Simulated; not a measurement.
One start relaxed at several levels (unnamed code in def2-TZVP; correlated levels with the program's default frozen cores; r2SCANh unrestricted, CAM-B3LYP unrestricted, MP2 restricted, CCSD(T) restricted): [C2H3]+, multiplicity 1.

```xyz
5

C      0.7762    -0.0828     0.0142
C     -0.4167     0.0607     0.0010
H      1.8540    -0.3171     0.0717
H     -0.9886     1.0221     0.0074
H     -1.2249    -0.6828    -0.0944
```
Charge +1, spin multiplicity 1.

MP2 started from a stationary point reached with r2SCANh/def2-TZVP; CCSD(T) started from a stationary point reached with r2SCANh/def2-TZVP. The start has about Cs symmetry, which a relaxation tends to keep; saddle points are then followed down their imaginary modes, and whether a run stops on one can hang on numerical noise. Bonds are judged by distance (1.2 times the sum of covalent radii, 1.32 for bridging hydrogen, 1.5 where pieces are held stiffly; atoms across a flat four-ring of two O, N, S or halogen bridges, and doubly bridged s-block atoms, are not joined).

```json
[
 {"level": "r2SCANh", "first stationary point": "minimum", "lowering from it (kcal/mol)": "0.0", "final structure": "same bonds", "point group": "C2v", "C–C bonds (Å)": "1.249", "C–H bonds (Å)": "1.081 to 1.100", "lowest mode (cm⁻¹)": "234", "rough cost (core-s, shared machine)": "60"},
 {"level": "CAM-B3LYP", "first stationary point": "minimum", "lowering from it (kcal/mol)": "0.0", "final structure": "same bonds", "point group": "C2v", "C–C bonds (Å)": "1.247", "C–H bonds (Å)": "1.082 to 1.100", "lowest mode (cm⁻¹)": "276", "rough cost (core-s, shared machine)": "60"},
 {"level": "MP2", "first stationary point": "first-order saddle, 133i cm⁻¹", "lowering from it (kcal/mol)": "8.2", "final structure": "formed C–H (bonds: 1 C–C, 4 C–H)", "point group": "C2v", "C–C bonds (Å)": "1.229", "C–H bonds (Å)": "1.079 to 1.280", "lowest mode (cm⁻¹)": "610", "rough cost (core-s, shared machine)": "100 (from a pre-relaxed start)"},
 {"level": "CCSD(T)", "first stationary point": "minimum", "lowering from it (kcal/mol)": "0.0", "final structure": "same bonds", "point group": "C2v", "C–C bonds (Å)": "…", "C–H bonds (Å)": "…", "lowest mode (cm⁻¹)": "…", "rough cost (core-s, shared machine)": "300 (from a pre-relaxed start)"}
]
```

Task: Estimate the withheld CCSD(T) entries.

Result: 
- CCSD(T), C–C bonds (Å): 1.264
- CCSD(T), C–H bonds (Å): 1.084 to 1.103
- CCSD(T), lowest mode (cm⁻¹): 217

No other multiplicity that converged ends lower.
r2SCANh, CAM-B3LYP: At the end point <S²> = 0.00.
CCSD(T): The T1 diagnostic is 0.026, a warning sign for a single-reference method.
